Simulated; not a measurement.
Input file for the program: R-wB97X-V/def2-TZVPPD on C3H8 (SMILES CCC) with ghost functions, monomers drawn apart or pushed together. Files ending in .json are basis or fitting sets from the Basis Set Exchange.

Input:
```yaml
crystal:
  periodic: [false, false, false]
  atoms:
    - {symbol: C, position_ang: [0.76881779, -1.07981763, 3.31208696]}
    - {symbol: C, position_ang: [0.02892447, -0.03315719, 4.14095943]}
    - {symbol: C, position_ang: [-0.78369737, 0.93439862, 3.28442422]}
    - {symbol: H, position_ang: [1.34154698, -1.75779411, 3.94676921]}
    - {symbol: H, position_ang: [0.07289614, -1.68415800, 2.72502583]}
    - {symbol: H, position_ang: [1.46653081, -0.61098836, 2.61382475]}
    - {symbol: H, position_ang: [0.74612126, 0.53384639, 4.74076730]}
    - {symbol: H, position_ang: [-0.63757218, -0.53119795, 4.85044803]}
    - {symbol: H, position_ang: [-1.30848953, 1.67725856, 3.88695699]}
    - {symbol: H, position_ang: [-0.13383527, 1.48900262, 2.59815536]}
    - {symbol: H, position_ang: [-1.54804821, 0.39969047, 2.70934845]}
basis:
  gaussian:
    orbitals: def2-TZVPPD.json
    ghost_atoms:
      - {symbol: F, position_ang: [-0.36194887, 0.09118167, 0.36872664]}
      - {symbol: H, position_ang: [-0.49782354, 0.35622851, 1.24795816]}
hamiltonian:
  xc: {name: wB97X-V}
scf: {lower_state_search: off}
```

Program output:

```
WARN dft: RAYON_NUM_THREADS=1 ignored (pool sized by the plan → 1); use --threads N
Functional definition: wB97X-V
these checks for a lower state are left out or cut short: stability, starts, cluster_reference, orbital_swaps, neighbouring_geometries, increment
integrals: 0.28 GiB planned
1238 factors; their error is unknown
integrals: 0.31 GiB planned
426 factors; integrals over basis functions are off by at most 4.1e-5 eV
mean field: 1.81 GiB planned
mean field evaluation 1: about -3238.1809 eV, gradient 4.2e1 eV
mean field evaluation 2: about -3240.1476 eV, gradient 3.0e1 eV
mean field evaluation 4: about -3242.2306 eV, gradient 7.2e-1 eV
mean field evaluation 8: about -3242.2047 eV, gradient 7.0e-1 eV
mean field evaluation 16: about -3242.2053 eV, gradient 4.2e-6 eV
mean field -3242.20532557 eV, -119.1488480688 hartree, gradient 4.3e-6 eV, S^2 0.000000; 0 other end points of the search recorded, 0 dependent functions left out
reference -3242.20532349 eV, -119.1488479926 hartree; 13, 13 occupied and 291, 291 virtual orbitals, 1238 factors
Total energy: -3242.20532349 eV, -119.1488479926 hartree
Checks for a lower state left out: stability, starts, cluster_reference, orbital_swaps, neighbouring_geometries, increment
```

The calculation finished and met its thresholds.

Cost: about 10 core-seconds (a rough figure).
